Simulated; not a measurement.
This script for the interaction energy of a dimer with the counterpoise correction of ClH with the Python package of the program (0.2.0) holds a mistake.

`clh.py`
```python
# -*- coding: utf-8 -*-
"""Interaction energy of two ClH molecules, with the counterpoise correction."""

import dft as az
import numpy as np

FIRST = [
    ("H", (0.0, 0.0, -0.645)),
    ("Cl", (0.0, 0.0, 0.645)),
]
SECOND = [
    ("H", (1.8798, 1.4709, -2.8151)),
    ("Cl", (1.2665, 2.2131, -1.9566)),
]

def energy(atoms, ghosts=()):
    molecule = az.Crystal.molecule()
    for symbol, xyz in atoms:
        molecule = molecule.atom(symbol, xyz)
    calc = molecule.calculation().correlation("mp2")
    deck = calc.input()
    if ghosts:
        deck = deck.set(az.key.basis.gaussian.ghost_atoms, [{"symbol": s, "position_ang": list(xyz)} for s, xyz in ghosts])
    return az.Session.from_dict(deck).plan().execute().report["free_energy_ev"]

# monomers in their own basis and in the basis of the dimer
direction = np.array([0.4627, 0.5418, -0.7017])
print("shift (A)   counterpoise-corrected interaction (kJ/mol)")
for shift in (-0.3, 0.0, 0.4, 1.0, 2.0):
    moved = [(s, tuple(np.round(np.array(xyz) + shift * direction, 4))) for s, xyz in SECOND]
    gain = energy(FIRST + moved) - energy(FIRST, moved) - energy(moved, FIRST)
    print(f"{shift:8.2f} {96.485332 * gain:14.3f}")
```

Output of `python clh.py`:
```text
shift (A)   counterpoise-corrected interaction (kJ/mol)
Traceback (most recent call last):
  File "clh.py", line 31, in <module>
    gain = energy(FIRST + moved) - energy(FIRST, moved) - energy(moved, FIRST)
           ~~~~~~^^^^^^^^^^^^^^^
  File "clh.py", line 24, in energy
    return az.Session.from_dict(deck).plan().execute().report["free_energy_ev"]
           ~~~~~~~~~~~~~~~~~~~~^^^^^^
dft.RefusalError: invalid value for `correlation`: it needs basis.gaussian or hamiltonian.integrals
```

Why does it end like this?

The fault: no basis is stated. Mended:

```diff
--- before
+++ after
@@ -19,3 +19,7 @@
         molecule = molecule.atom(symbol, xyz)
-    calc = molecule.calculation().correlation("mp2")
+    calc = (
+        molecule.calculation()
+        .basis(gaussian="def2-SVP")
+        .correlation("mp2")
+    )
     deck = calc.input()
```

The mended script runs so:

Output of `python clh.py`:
```text
shift (A)   counterpoise-corrected interaction (kJ/mol)
   -0.30          9.811
    0.00          1.958
    0.40         -0.927
    1.00         -1.042
    2.00         -0.409
```

The dimer is a generated trial pose of unrelaxed monomers, not a minimum, so the figure is no binding energy, and the basis set is small. Wall time of the script: 2.4 s on 1 thread of Arm Neoverse V1, with other jobs on the host, peak memory 0.15 GiB.
